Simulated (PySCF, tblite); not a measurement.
# C₄H₇N: deprotonation

Aim: compute the deprotonation of C₄H₇N (`CC(C)C#N`).

Computed with tblite 0.8.0 and PySCF 2.14.0 and routines of our own; the level stands in each step. Atoms count from 0.

### Step 1. The system as given

12 atoms, charge 0, multiplicity 1; geometry from: start built from the parent or by distance geometry.

### Step 2. Relaxing the molecule with GFN2-xTB

What the job is given:

```
{"job": {"kind": "relax", "xc": "GFN2-xTB", "basis": "xTB"}, "charge": 0, "multiplicity": 1}
C      0.998300    -0.792200     0.393500
C      0.140600     0.202300    -0.417300
C     -1.300500    -0.131400    -0.234800
C      0.462900     1.573500     0.067400
N      0.710900     2.596200     0.483400
H      1.211800    -0.299500     1.349400
H      0.440500    -1.733800     0.595300
H      1.911000    -0.972400    -0.221600
H      0.452900     0.194100    -1.471600
H     -1.858800     0.742900     0.225200
H     -1.693500    -0.378700    -1.254200
H     -1.473600    -1.002400     0.433100
```

Run with:

```
$ OMP_NUM_THREADS=1 python redox_run.py task.json out
```

This one command runs all jobs of the session in turn.

Log:

```text
step      E/eV     max force
  0    -408.15142    2.664
  1    -408.17822    5.412
  2    -408.32395    1.129
  3    -408.36076    0.481
  4    -408.39324    0.441
  5    -408.41576    0.522
  6    -408.42897    0.310
  7    -408.43820    0.208
  8    -408.44247    0.143
  9    -408.44412    0.111
 10    -408.44570    0.111
 11    -408.44839    0.137
 12    -408.45207    0.161
 13    -408.45605    0.171
 14    -408.45942    0.157
 15    -408.46211    0.138
 16    -408.46460    0.117
 17    -408.46647    0.096
 18    -408.46756    0.085
 19    -408.46865    0.105
 20    -408.47048    0.141
 21    -408.47370    0.210
 22    -408.47856    0.250
 23    -408.48489    0.216
 24    -408.49307    0.279
 25    -408.50206    0.307
 26    -408.51100    0.242
 27    -408.50637    0.474
 28    -408.51847    0.143
 29    -408.52020    0.138
 30    -408.52265    0.133
 31    -408.52435    0.119
 32    -408.52709    0.107
 33    -408.52822    0.097
 34    -408.52969    0.094
 35    -408.53111    0.095
 36    -408.53280    0.103
 37    -408.53408    0.104
 38    -408.53502    0.087
 39    -408.53577    0.071
 40    -408.53640    0.053
 41    -408.53694    0.056
 42    -408.53734    0.054
 43    -408.53765    0.041
 44    -408.53791    0.037
 45    -408.53810    0.032
 46    -408.53824    0.031
 47    -408.53838    0.036
 48    -408.53853    0.031
 49    -408.53870    0.041
 50    -408.53890    0.045
 51    -408.53915    0.057
 52    -408.53958    0.076
 53    -408.54038    0.099
 54    -408.54178    0.124
 55    -408.54361    0.132
 56    -408.54626    0.135
 57    -408.54948    0.219
 58    -408.55180    0.224
 59    -408.54551    0.650
 60    -408.55819    0.149
 61    -408.56126    0.123
 62    -408.56143    0.510
 63    -408.56907    0.114
 64    -408.57204    0.131
 65    -408.56288    0.803
 66    -408.58258    0.258
 67    -408.58814    0.187
 68    -408.58508    0.714
 69    -408.60188    0.179
 70    -408.60605    0.127
 71    -408.60770    0.488
 72    -408.61436    0.128
 73    -408.61704    0.130
 74    -408.62447    0.132
 75    -408.62663    0.180
 76    -408.62844    0.132
 77    -408.63145    0.092
 78    -408.63213    0.068
 79    -408.63275    0.047
 80    -408.63309    0.044
 81    -408.63336    0.039
 82    -408.63349    0.038
 83    -408.63362    0.033
 84    -408.63377    0.022
 85    -408.63392    0.018
 86    -408.63399    0.017
 87    -408.63402    0.016
 88    -408.63403    0.013
 89    -408.63404    0.010
```

Relaxation path: (not every step is listed)

```tsv
step	energy from step 0 (eV)	largest force (eV/Å)
0	0.0000	2.6644
1	-0.0268	5.4117
2	-0.1725	1.1294
3	-0.2093	0.4812
4	-0.2418	0.4406
5	-0.2643	0.5217
6	-0.2776	0.3101
7	-0.2868	0.2085
8	-0.2911	0.1429
15	-0.3107	0.1382
22	-0.3271	0.2502
29	-0.3688	0.1377
36	-0.3814	0.1026
43	-0.3862	0.0413
50	-0.3875	0.0454
57	-0.3981	0.2186
64	-0.4206	0.1313
71	-0.4563	0.4882
78	-0.4807	0.0679
84	-0.4824	0.0220
85	-0.4825	0.0185
86	-0.4826	0.0166
87	-0.4826	0.0158
88	-0.4826	0.0128
89	-0.4826	0.0099
```

Distances of close pairs at the start and the end, largest changes first:

```tsv
bond	before (Å)	after (Å)	change (Å)
C2–H9	1.135	1.088	-0.047
C1–C3	1.490	1.446	-0.044
C1–C2	1.490	1.532	+0.041
C2–H10	1.120	1.088	-0.032
C0–H7	1.115	1.088	-0.027
C0–H6	1.113	1.088	-0.025
C2–H11	1.111	1.088	-0.023
C0–C1	1.543	1.532	-0.012
```

The end geometry stands in the next job.

### Step 3. Vibrational analysis with GFN2-xTB

What the job is given:

```
{"job": {"kind": "ir", "xc": "GFN2-xTB", "basis": "xTB"}, "charge": 0, "multiplicity": 1}
C      1.021839    -0.849931     0.252547
C      0.146800     0.232312    -0.386827
C     -1.343233    -0.039030    -0.158417
C      0.491854     1.522786     0.166643
N      0.760459     2.540084     0.613513
H      0.852930    -0.887787     1.326780
H      0.777258    -1.820739    -0.172771
H      2.076074    -0.646826     0.076752
H      0.348249     0.273424    -1.464965
H     -1.950399     0.746868    -0.603044
H     -1.618318    -0.990242    -0.609312
H     -1.561116    -0.082289     0.907048
```

Log:

```text
mode    cm-1     km/mol
  1     173.2      4.56
  2     191.0      0.74
  3     197.0      1.79
  4     262.6      2.31
  5     349.5      0.55
  6     547.4      4.98
  7     548.0      7.73
  8     830.1      6.77
  9     948.5      4.33
 10     963.5     13.46
 11     989.1      0.01
 12    1098.4      2.02
 13    1129.2      1.50
 14    1175.1      3.69
 15    1273.6      0.35
 16    1300.2      0.17
 17    1403.9      3.14
 18    1417.0      0.93
 19    1487.4      1.44
 20    1490.0      1.50
 21    1495.8      5.36
 22    1501.0      7.21
 23    2412.1    175.37
 24    2911.6     24.06
 25    3032.4      7.31
 26    3033.6     10.18
 27    3036.9     52.87
 28    3039.4     35.96
 29    3041.2     24.72
 30    3043.6     24.26
ZPE 265.106  H(298)-E 283.626  G(298)-E 189.132 kJ/mol  S 316.94 J/(mol K)
```

The strongest bands and the atoms that carry them (share of the mass-weighted mode):

```tsv
cm⁻¹	km/mol	atoms
964	13.5	C1 17 %, H7 17 %, H9 16 %, C2 14 %
2412	175.4	C3 60 %, N4 39 %
2912	24.1	H8 93 %
3034	10.2	H11 54 %, H5 15 %, H9 13 %
3037	52.9	H6 54 %, H5 23 %, H10 12 %
3039	36.0	H7 36 %, H9 29 %, H5 16 %
3041	24.7	H9 40 %, H11 33 %, H10 15 %
3044	24.3	H7 46 %, H5 33 %, H6 15 %
```

### Step 4. Relaxing the molecule at PBE0-D3(BJ)/ma-def2-SVP

The job, as its differences from that of step 3:

```diff
@@ -1,2 +1,2 @@
-{"job": {"kind": "ir", "xc": "GFN2-xTB", "basis": "xTB"}, "charge": 0, "multiplicity": 1}
+{"job": {"xc": "PBE0", "basis": "ma-def2-SVP", "d3": "d3bj", "grid": 1, "kind": "geom"}, "charge": 0, "multiplicity": 1}
 C      1.021839    -0.849931     0.252547
```

Log:

```text
step   0  E = -210.97852604  max force = 0.033332
step   1  E = -210.98008727  max force = 0.002527
step   2  E = -210.98010307  max force = 0.000272
step   3  E = -210.98010433  max force = 0.000217
optimisation converged
```

It took 17 s on 1 thread of Arm Neoverse V1, shared host.

Along the way:

```tsv
step	energy from step 0 (eV)	largest force component (eV/Å)
0	0.0000	1.7140
1	-0.0425	0.1299
2	-0.0429	0.0140
3	-0.0429	0.0112
```

Distances of close pairs at the start and the end, largest changes first:

```tsv
bond	before (Å)	after (Å)	change (Å)
C1–C3	1.446	1.466	+0.020
C3–N4	1.143	1.158	+0.015
C0–H6	1.088	1.100	+0.012
C0–H5	1.088	1.100	+0.012
C2–H10	1.088	1.100	+0.012
C2–H11	1.088	1.100	+0.012
C0–H7	1.088	1.099	+0.011
C2–H9	1.088	1.099	+0.011
```

The next job starts from the end point, and lists it.

```tsv
at the end point	value
point group (found at 0.08 Å tolerance)	Cs
rotational constants (GHz, main isotopes)	7.950, 3.968, 2.899
dipole moment (D)	4.20
```

### Step 5. Harmonic vibrations (C4H7N): PBE0-D3(BJ)/ma-def2-SVP

What the job is given:

```
{"job": {"xc": "PBE0", "basis": "ma-def2-SVP", "d3": "d3bj", "grid": 2, "kind": "hessian"}, "charge": 0, "multiplicity": 1}
C      1.026605    -0.853607     0.254476
C      0.142146     0.232084    -0.362884
C     -1.350069    -0.041040    -0.161465
C      0.500219     1.550225     0.168422
N      0.779382     2.586427     0.602796
H      0.860344    -0.922720     1.339897
H      0.784302    -1.828866    -0.192895
H      2.093102    -0.649760     0.083678
H      0.347640     0.278326    -1.446978
H     -1.968952     0.741489    -0.622777
H     -1.615872    -1.006272    -0.617168
H     -1.597789    -0.087035     0.909566
```

Log:

```text
coarse grid: 9752 points
cycle   1  E = -210.9034537080  dE =  3.380e-01  |g| = 4.268e-01  |ddm| = 4.034e+00
cycle   2  E = -210.7766714143  dE =  1.268e-01  |g| = 8.767e-01  |ddm| = 1.357e+00
cycle   3  E = -210.9473328304  dE = -1.707e-01  |g| = 1.217e-01  |ddm| = 8.249e-01
cycle   4  E = -210.9508620753  dE = -3.529e-03  |g| = 3.038e-02  |ddm| = 1.432e-01
cycle   5  E = -210.9510773538  dE = -2.153e-04  |g| = 6.114e-03  |ddm| = 4.468e-02
cycle   6  E = -210.9510873818  dE = -1.003e-05  |g| = 9.109e-04  |ddm| = 1.214e-02
cycle   7  E = -210.9510875745  dE = -1.926e-07  |g| = 2.565e-04  |ddm| = 2.205e-03
final grid: 93432 points
cycle   8  E = -210.9801206002  dE = -1.910e-05  |g| = 5.964e-03  |ddm| = 3.982e-02
cycle   9  E = -210.9801191156  dE =  1.485e-06  |g| = 6.477e-03  |ddm| = 1.361e-02
cycle  10  E = -210.9801301500  dE = -1.103e-05  |g| = 5.260e-04  |ddm| = 7.209e-03
cycle  11  E = -210.9801302011  dE = -5.104e-08  |g| = 2.970e-04  |ddm| = 9.589e-04
cycle  12  E = -210.9801302190  dE = -1.787e-08  |g| = 7.781e-05  |ddm| = 3.187e-04
cycle  13  E = -210.9801302204  dE = -1.403e-09  |g| = 1.040e-05  |ddm| = 1.363e-04
cycle  14  E = -210.9801302204  dE = -2.530e-11  |g| = 2.333e-06  |ddm| = 2.408e-05
converged SCF energy = -210.9801302204

mode    cm-1
  1     187.4
  2     218.5
  3     228.7
  4     287.8
  5     355.2
  6     556.4
  7     578.7
  8     789.1
  9     932.7
 10     949.7
 11     974.8
 12    1115.8
 13    1146.9
 14    1190.3
 15    1311.3
 16    1340.7
 17    1385.0
 18    1404.3
 19    1459.2
 20    1463.4
 21    1474.3
 22    1485.1
 23    2395.7
 24    3065.2
 25    3065.6
 26    3068.3
 27    3165.2
 28    3167.5
 29    3173.2
 30    3173.4
ZPE 269.815  H(298)-E 287.904  G(298)-E 194.424 kJ/mol  S 313.53 J/(mol K)
```

Run time: 3.4 min. Hardware: 1 thread of Arm Neoverse V1, shared host; peak memory 1.7 GiB.

Zero-point energy 269.81 kJ/mol (xTB gave 265.11).

### Step 6. Single point (C₄H₇N): wB97X-D3(BJ)/ma-def2-TZVP

Geometry: PBE0-D3(BJ)/ma-def2-SVP.

The job, as its differences from that of step 5:

```diff
@@ -1,2 +1,2 @@
-{"job": {"xc": "PBE0", "basis": "ma-def2-SVP", "d3": "d3bj", "grid": 2, "kind": "hessian"}, "charge": 0, "multiplicity": 1}
+{"job": {"kind": "sp", "xc": "wB97X", "basis": "ma-def2-TZVP", "d3": "d3bj", "grid": 2}, "charge": 0, "multiplicity": 1}
 C      1.026605    -0.853607     0.254476
```

Log:

```text
coarse grid: 9752 points
cycle   1  E = -211.5099186203  dE =  5.467e-01  |g| = 5.041e-01  |ddm| = 2.483e+00
cycle   2  E = -211.4561443592  dE =  5.377e-02  |g| = 7.729e-01  |ddm| = 9.112e-01
cycle   3  E = -211.5764489523  dE = -1.203e-01  |g| = 3.605e-02  |ddm| = 4.486e-01
cycle   4  E = -211.5768412957  dE = -3.923e-04  |g| = 1.847e-02  |ddm| = 8.351e-02
cycle   5  E = -211.5769222521  dE = -8.096e-05  |g| = 3.513e-03  |ddm| = 2.104e-02
cycle   6  E = -211.5769267446  dE = -4.493e-06  |g| = 9.534e-04  |ddm| = 8.427e-03
final grid: 93432 points
cycle   7  E = -211.5610609209  dE = -4.012e-05  |g| = 2.608e-03  |ddm| = 7.201e-02
cycle   8  E = -211.5610615695  dE = -6.485e-07  |g| = 2.213e-03  |ddm| = 6.063e-03
cycle   9  E = -211.5610625318  dE = -9.623e-07  |g| = 6.916e-04  |ddm| = 1.792e-03
cycle  10  E = -211.5610626185  dE = -8.671e-08  |g| = 2.902e-04  |ddm| = 6.091e-04
cycle  11  E = -211.5610626366  dE = -1.814e-08  |g| = 2.289e-05  |ddm| = 3.416e-04
cycle  12  E = -211.5610626369  dE = -2.759e-10  |g| = 9.361e-06  |ddm| = 8.772e-05
converged SCF energy = -211.5610626369
```

Wall time 10 s (1 thread of Arm Neoverse V1, shared host).

### Step 7. Geometry optimisation with GFN2-xTB

This step treats C₄H₆N−, `CC(C)=C=[N-]`.

What the job is given:

```
{"job": {"kind": "relax", "xc": "GFN2-xTB", "basis": "xTB"}, "charge": -1, "multiplicity": 1}
C      1.042800    -0.859700     0.249200
C      0.131400     0.240700    -0.385900
C     -1.332600    -0.048700    -0.158300
C      0.497700     1.564800     0.147800
N      0.776200     2.582600     0.614100
H      0.849300    -0.924400     1.331100
H      0.784700    -1.823000    -0.203900
H      2.104500    -0.640700     0.088700
H     -1.959900     0.734700    -0.624000
H     -1.625200    -1.009000    -0.611900
H     -1.604700    -0.091000     0.902700
```

Log:

```text
step      E/eV     max force
  0    -398.49616    4.701
  1    -398.45881    6.375
  2    -398.70600    0.955
  3    -398.72670    0.602
  4    -398.74611    0.591
  5    -398.76078    0.349
  6    -398.77221    0.454
  7    -398.78648    0.685
  8    -398.80157    0.652
  9    -398.81720    0.436
 10    -398.83095    0.403
 11    -398.84649    0.460
 12    -398.86079    0.423
 13    -398.87042    0.216
 14    -398.87415    0.135
 15    -398.87576    0.151
 16    -398.87715    0.087
 17    -398.87801    0.165
 18    -398.87845    0.057
 19    -398.87871    0.051
 20    -398.87907    0.051
 21    -398.87944    0.076
 22    -398.87993    0.071
 23    -398.88045    0.073
 24    -398.88119    0.094
 25    -398.88238    0.118
 26    -398.88421    0.169
 27    -398.88605    0.158
 28    -398.88743    0.101
 29    -398.88857    0.101
 30    -398.88948    0.086
 31    -398.89032    0.083
 32    -398.89109    0.070
 33    -398.89175    0.054
 34    -398.89231    0.066
 35    -398.89276    0.059
 36    -398.89318    0.062
 37    -398.89362    0.064
 38    -398.89436    0.072
 39    -398.89527    0.084
 40    -398.89613    0.073
 41    -398.89662    0.072
 42    -398.89689    0.040
 43    -398.89707    0.041
 44    -398.89719    0.025
 45    -398.89724    0.021
 46    -398.89726    0.016
 47    -398.89727    0.007
```

Hardware: 1 thread of Arm Neoverse V1, shared host.

Along the way: (not every step is listed) (the energy doesn't fall at every step)

```tsv
step	energy from step 0 (eV)	largest force (eV/Å)
0	0.0000	4.7006
1	0.0373	6.3747
2	-0.2098	0.9553
3	-0.2305	0.6019
4	-0.2500	0.5911
5	-0.2646	0.3494
6	-0.2760	0.4540
7	-0.2903	0.6851
8	-0.3054	0.6519
11	-0.3503	0.4595
14	-0.3780	0.1353
17	-0.3819	0.1646
20	-0.3829	0.0513
23	-0.3843	0.0733
26	-0.3881	0.1687
29	-0.3924	0.1014
32	-0.3949	0.0702
35	-0.3966	0.0587
38	-0.3982	0.0718
41	-0.4005	0.0723
42	-0.4007	0.0400
43	-0.4009	0.0413
44	-0.4010	0.0247
45	-0.4011	0.0209
46	-0.4011	0.0156
47	-0.4011	0.0073
```

Distances of close pairs at the start and the end, largest changes first:

```tsv
bond	before (Å)	after (Å)	change (Å)
C1–C3	1.474	1.354	-0.120
C0–C1	1.564	1.506	-0.058
C3–N4	1.154	1.177	+0.024
C2–H10	1.096	1.111	+0.015
C2–H8	1.106	1.092	-0.014
C0–H5	1.101	1.111	+0.010
C0–H6	1.095	1.102	+0.006
C0–H7	1.096	1.092	-0.004
```

The end geometry stands in the next job.

### Step 8. Vibrational analysis with GFN2-xTB

What the job is given:

```
{"job": {"kind": "ir", "xc": "GFN2-xTB", "basis": "xTB"}, "charge": -1, "multiplicity": 1}
C      1.013946    -0.852157     0.323312
C      0.109712     0.280134    -0.085592
C     -1.360736    -0.043867    -0.090107
C      0.514601     1.560536     0.089915
N      0.890524     2.675937     0.110135
H      0.793220    -1.252807     1.335286
H      0.925616    -1.705014    -0.368593
H      2.057194    -0.529943     0.322640
H     -1.946786     0.832572    -0.375116
H     -1.590945    -0.849010    -0.806360
H     -1.742079    -0.390116     0.894199
```

Log:

```text
mode    cm-1     km/mol
  1     125.6      1.97
  2     172.0      0.75
  3     185.8      6.88
  4     200.3     11.20
  5     315.0      3.51
  6     429.8     36.78
  7     572.9      6.19
  8     772.1      3.88
  9     977.4      0.09
 10    1004.9     26.93
 11    1014.7      1.89
 12    1071.4     13.19
 13    1176.7      0.01
 14    1380.2     28.19
 15    1392.4     50.75
 16    1415.4     30.35
 17    1503.9      0.92
 18    1508.2      4.49
 19    1534.5      2.22
 20    1545.0     33.88
 21    2264.2    847.62
 22    2665.5     51.70
 23    2681.3    484.29
 24    2817.8     34.26
 25    2834.1    398.43
 26    2969.6    156.76
 27    2975.1     44.70
ZPE 224.333  H(298)-E 243.648  G(298)-E 147.170 kJ/mol  S 323.59 J/(mol K)
```

Hardware: 1 thread of Arm Neoverse V1, shared host.

Which atoms move in the most intense modes:

```tsv
cm⁻¹	km/mol	atoms
430	36.8	C3 72 %, N4 22 %
1392	50.8	H7 15 %, H8 15 %, H6 14 %, H5 14 %
2264	847.6	C3 64 %, N4 31 %
2666	51.7	H10 55 %, H5 34 %
2681	484.3	H5 53 %, H10 33 %
2834	398.4	H6 48 %, H9 39 %
2970	156.8	H8 73 %, H7 20 %
2975	44.7	H7 73 %, H8 20 %
```

### Step 9. Optimising the geometry at PBE0-D3(BJ)/ma-def2-SVP

This step treats C4H6N−, `CC(C)=C=[N-]`.

The job, as its differences from that of step 8:

```diff
@@ -1,2 +1,2 @@
-{"job": {"kind": "ir", "xc": "GFN2-xTB", "basis": "xTB"}, "charge": -1, "multiplicity": 1}
+{"job": {"xc": "PBE0", "basis": "ma-def2-SVP", "d3": "d3bj", "grid": 1, "kind": "geom"}, "charge": -1, "multiplicity": 1}
 C      1.013946    -0.852157     0.323312
```

Log:

```text
step   0  E = -210.37066762  max force = 0.030157
step   1  E = -210.37290738  max force = 0.003710
step   2  E = -210.37301989  max force = 0.001342
step   3  E = -210.37302501  max force = 0.000207
optimisation converged
```

It took 16 s on 1 thread of Arm Neoverse V1, shared host.

Relaxation path:

```tsv
step	energy from step 0 (eV)	largest force component (eV/Å)
0	0.0000	1.5507
1	-0.0609	0.1908
2	-0.0640	0.0690
3	-0.0641	0.0106
```

Close pairs (by a distance rule), those that changed most:

```tsv
bond	before (Å)	after (Å)	change (Å)
C1–C3	1.354	1.382	+0.028
C0–H5	1.111	1.123	+0.012
C2–H10	1.111	1.123	+0.012
C3–N4	1.177	1.189	+0.011
C0–H7	1.092	1.103	+0.011
C2–H8	1.092	1.103	+0.011
C0–H6	1.102	1.112	+0.010
C2–H9	1.102	1.112	+0.010
```

The final coordinates are the input of the step that follows.

```tsv
at the end point	value
point group (found at 0.08 Å tolerance)	Cs
rotational constants (GHz, main isotopes)	8.497, 3.912, 2.783
```

### Step 10. Harmonic vibrations (C₄H₆N−, CC(C)=C=[N-], multiplicity 1): PBE0-D3(BJ)/ma-def2-SVP

What the job is given:

```
{"job": {"xc": "PBE0", "basis": "ma-def2-SVP", "d3": "d3bj", "grid": 2, "kind": "hessian"}, "charge": -1, "multiplicity": 1}
C      1.018456    -0.850491     0.318879
C      0.101488     0.269597    -0.066942
C     -1.362920    -0.045358    -0.090735
C      0.524664     1.579892     0.052559
N      0.893985     2.707144     0.129461
H      0.826745    -1.262634     1.345609
H      0.936203    -1.724433    -0.364117
H      2.074594    -0.533558     0.302387
H     -1.960866     0.830722    -0.392634
H     -1.612496    -0.863124    -0.802041
H     -1.772192    -0.383382     0.898739
```

Log:

```text
coarse grid: 9128 points
cycle   1  E = -210.2532007350  dE =  3.585e-01  |g| = 5.290e-01  |ddm| = 4.149e+00
cycle   2  E = -210.1208818993  dE =  1.323e-01  |g| = 8.822e-01  |ddm| = 6.323e+01
cycle   3  E = -210.3376720832  dE = -2.168e-01  |g| = 1.688e-01  |ddm| = 5.878e+01
cycle   4  E = -210.3435994507  dE = -5.927e-03  |g| = 6.728e-02  |ddm| = 9.215e-01
cycle   5  E = -210.3446823279  dE = -1.083e-03  |g| = 1.870e-02  |ddm| = 4.514e-01
cycle   6  E = -210.3447716572  dE = -8.933e-05  |g| = 2.396e-03  |ddm| = 2.881e-01
cycle   7  E = -210.3447747457  dE = -3.089e-06  |g| = 5.697e-04  |ddm| = 1.651e-01
final grid: 88056 points
cycle   8  E = -210.3730390252  dE = -1.399e-05  |g| = 5.833e-03  |ddm| = 2.601e-01
cycle   9  E = -210.3730352364  dE =  3.789e-06  |g| = 6.959e-03  |ddm| = 1.567e-01
cycle  10  E = -210.3730488768  dE = -1.364e-05  |g| = 1.079e-03  |ddm| = 4.615e-02
cycle  11  E = -210.3730491612  dE = -2.844e-07  |g| = 2.717e-04  |ddm| = 5.588e-03
cycle  12  E = -210.3730491769  dE = -1.570e-08  |g| = 1.030e-04  |ddm| = 5.667e-03
cycle  13  E = -210.3730491801  dE = -3.233e-09  |g| = 1.353e-05  |ddm| = 4.189e-03
cycle  14  E = -210.3730491803  dE = -1.966e-10  |g| = 4.346e-06  |ddm| = 2.204e-03
cycle  15  E = -210.3730491804  dE = -1.683e-11  |g| = 2.349e-06  |ddm| = 5.726e-04
converged SCF energy = -210.3730491804

mode    cm-1
  1      95.9
  2     201.5
  3     202.7
  4     207.5
  5     322.8
  6     562.3
  7     637.9
  8     749.9
  9     969.6
 10     998.0
 11     999.7
 12    1068.1
 13    1248.9
 14    1359.7
 15    1361.3
 16    1388.8
 17    1425.5
 18    1429.1
 19    1460.4
 20    1484.9
 21    2181.6
 22    2815.9
 23    2820.3
 24    2939.4
 25    2947.4
 26    3098.9
 27    3100.2
ZPE 227.759  H(298)-E 246.661  G(298)-E 150.952 kJ/mol  S 321.01 J/(mol K)
```

Wall time 2.8 min (1 thread of Arm Neoverse V1, shared host); peak memory 1.7 GiB.

Zero-point energy 227.76 kJ/mol (xTB gave 224.33).

### Step 11. Single point (C4H6N−, CC(C)=C=[N-], multiplicity 1): wB97X-D3(BJ)/ma-def2-TZVP

Geometry: PBE0-D3(BJ)/ma-def2-SVP.

The job, as its differences from that of step 10:

```diff
@@ -1,2 +1,2 @@
-{"job": {"xc": "PBE0", "basis": "ma-def2-SVP", "d3": "d3bj", "grid": 2, "kind": "hessian"}, "charge": -1, "multiplicity": 1}
+{"job": {"kind": "sp", "xc": "wB97X", "basis": "ma-def2-TZVP", "d3": "d3bj", "grid": 2}, "charge": -1, "multiplicity": 1}
 C      1.018456    -0.850491     0.318879
```

Log:

```text
coarse grid: 9128 points
cycle   1  E = -210.8721395173  dE =  5.095e-01  |g| = 5.298e-01  |ddm| = 2.524e+00
cycle   2  E = -210.8692540322  dE =  2.885e-03  |g| = 6.551e-01  |ddm| = 8.471e+00
cycle   3  E = -210.9563530632  dE = -8.710e-02  |g| = 9.473e-02  |ddm| = 3.166e+00
cycle   4  E = -210.9583908114  dE = -2.038e-03  |g| = 4.258e-02  |ddm| = 7.094e-01
cycle   5  E = -210.9588727680  dE = -4.820e-04  |g| = 6.923e-03  |ddm| = 1.011e+00
cycle   6  E = -210.9588931123  dE = -2.034e-05  |g| = 3.354e-03  |ddm| = 4.168e-01
cycle   7  E = -210.9588988690  dE = -5.757e-06  |g| = 8.846e-04  |ddm| = 2.748e-01
final grid: 88056 points
cycle   8  E = -210.9429993089  dE = -3.502e-05  |g| = 2.100e-03  |ddm| = 2.521e-01
cycle   9  E = -210.9430002721  dE = -9.632e-07  |g| = 1.508e-03  |ddm| = 5.851e-02
cycle  10  E = -210.9430007999  dE = -5.278e-07  |g| = 6.104e-04  |ddm| = 3.289e-02
cycle  11  E = -210.9430009224  dE = -1.225e-07  |g| = 3.021e-04  |ddm| = 2.583e-02
cycle  12  E = -210.9430009664  dE = -4.400e-08  |g| = 7.706e-05  |ddm| = 1.768e-02
cycle  13  E = -210.9430009819  dE = -1.544e-08  |g| = 4.758e-05  |ddm| = 1.810e-02
cycle  14  E = -210.9430009860  dE = -4.094e-09  |g| = 1.331e-05  |ddm| = 1.056e-02
converged SCF energy = -210.9430009860
```

It took 10 s on 1 thread of Arm Neoverse V1, shared host.

[end of part 1 of 3]
